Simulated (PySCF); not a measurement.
Gas-phase reaction: 6 HCl + 2 C3H4 (allene) = t-C2H2Cl2 + 4 CH3Cl

Method: PySCF energies plus ideal-gas RRHO corrections (1 bar). † marks an energy on the PBE0/def2-TZVP geometry and frequencies. CCSD(T) freezes the core. All species are closed-shell singlets. CCSD(T) isn't extrapolated to the basis-set limit.

PBE0/def2-SVP† gives ΔH°(298 K) = -191 kJ.

Problem. What do M06-2X/def2-TZVP†, CCSD(T)/def2-SVP†, HF/def2-TZVP† give?

Solution. M06-2X/def2-TZVP†: -188 kJ; CCSD(T)/def2-SVP†: -113 kJ; HF/def2-TZVP†: -128 kJ. For scale, ΔH°(298 K) is -191 kJ at this level, -171 kJ at ωB97M-V/def2-TZVP†, and runs from -299 to -100 kJ over the 20 levels computed.
